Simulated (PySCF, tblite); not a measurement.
Isomers of C5H9O (doublet state). All values are computed: GFN2-xTB (tblite) harmonic vibrations without scaling, gas phase. Errors from tens to a few hundred cm⁻¹ against measured bands are possible. One conformer each. Open shells enter through the occupations alone, without spin polarisation, and single modes of such species can be off by tens of per cent.

Electronic energies: B3LYP/pcH-1 single points on the GFN2-xTB geometries (PySCF, gas phase).

```json
{"SMILES": "O[C@H]1C[CH]CC1", "electronic energy, lowest = 0 (kcal/mol)": "0.0"}
{"SMILES": "C=[C]OC(C)C", "electronic energy, lowest = 0 (kcal/mol)": "25.0"}
{"SMILES": "[H]/[C]=C\\C[C@H](C)O", "electronic energy, lowest = 0 (kcal/mol)": "26.9"}
{"SMILES": "C=C(C)O[CH]C", "electronic energy, lowest = 0 (kcal/mol)": "10.5"}
{"SMILES": "[CH2]/C=C/COC", "electronic energy, lowest = 0 (kcal/mol)": "9.6"}
{"SMILES": "C=CC[C](C)O", "electronic energy, lowest = 0 (kcal/mol)": "8.4"}
{"SMILES": "COC[C@H]1[CH]C1", "electronic energy, lowest = 0 (kcal/mol)": "40.7"}
{"SMILES": "[CH2][C@H](C)OC=C", "electronic energy, lowest = 0 (kcal/mol)": "19.9"}
```

Task: How do GFN2-xTB zero-point energies change the relative energies?

Result: 
| SMILES | ZPE (kcal/mol) | of it from modes above 1550 cm⁻¹ | electronic (kcal/mol) | with ZPE, lowest = 0 (kcal/mol) | lowest mode (cm⁻¹) | rings |
| --- | --- | --- | --- | --- | --- | --- |
| O[C@H]1C[CH]CC1 | 79.8 | 38.9 | 0.0 | 0.0 | 129 | 1 |
| C=CC[C](C)O | 77.9 | 41.9 | 8.4 | 6.5 | 53 | 0 |
| [CH2]/C=C/COC | 77.9 | 38.6 | 9.6 | 7.7 | 51 | 0 |
| C=C(C)O[CH]C | 77.3 | 41.6 | 10.5 | 8.0 | 52 | 0 |
| [CH2][C@H](C)OC=C | 77.1 | 41.9 | 19.9 | 17.2 | 97 | 0 |
| C=[C]OC(C)C | 78.0 | 41.3 | 25.0 | 23.2 | 53 | 0 |
| [H]/[C]=C\C[C@H](C)O | 78.2 | 42.1 | 26.9 | 25.3 | 65 | 0 |
| COC[C@H]1[CH]C1 | 78.4 | 38.2 | 40.7 | 39.3 | 55 | 1 |

The zero-point energies span 2.7 kcal/mol, from `[CH2][C@H](C)OC=C` to `O[C@H]1C[CH]CC1`. The order is unchanged.

Task: And how do the electronic energies of GFN2-xTB itself compare?

Result: `O[C@H]1C[CH]CC1` 0.0; `C=CC[C](C)O` 20.4; `[CH2]/C=C/COC` 18.0; `C=C(C)O[CH]C` 15.2; `[CH2][C@H](C)OC=C` 30.9; `C=[C]OC(C)C` 29.2; `[H]/[C]=C\C[C@H](C)O` 40.0; `COC[C@H]1[CH]C1` 39.8 kcal/mol, lowest = 0. Against the energies above, taken from the same isomer `O[C@H]1C[CH]CC1`, the largest difference is 13.1 kcal/mol.

Task: What do entropy and thermal enthalpy add at 298.15 K and 1 bar (rigid rotor, harmonic oscillator, one conformer each)?

Result: 
```csv
SMILES,point group,symmetry number,S (cal/(mol K)),H − H(0) (kcal/mol),ZPE + H − H(0) − TS (kcal/mol)
O[C@H]1C[CH]CC1,C1,1,79.0,4.58,60.8
C=CC[C](C)O,C1,1,89.0,5.70,57.1
[CH2]/C=C/COC,C1,1,86.6,5.39,57.5
C=C(C)O[CH]C,C1,1,91.4,5.95,55.9
[CH2][C@H](C)OC=C,C1,1,86.4,5.60,56.9
C=[C]OC(C)C,C1,1,86.7,5.53,57.7
[H]/[C]=C\C[C@H](C)O,C1,1,85.7,5.40,58.0
COC[C@H]1[CH]C1,C1,1,84.8,5.13,58.2
```

S holds R ln(2S + 1) for the spin.

Wall-clock times with 15 atoms in the input: PySCF (8 runs), 32 to 86 s each. They ran on one thread of various AMD EPYC, Arm Neoverse and Intel Xeon processors. The hosts were shared with other jobs.
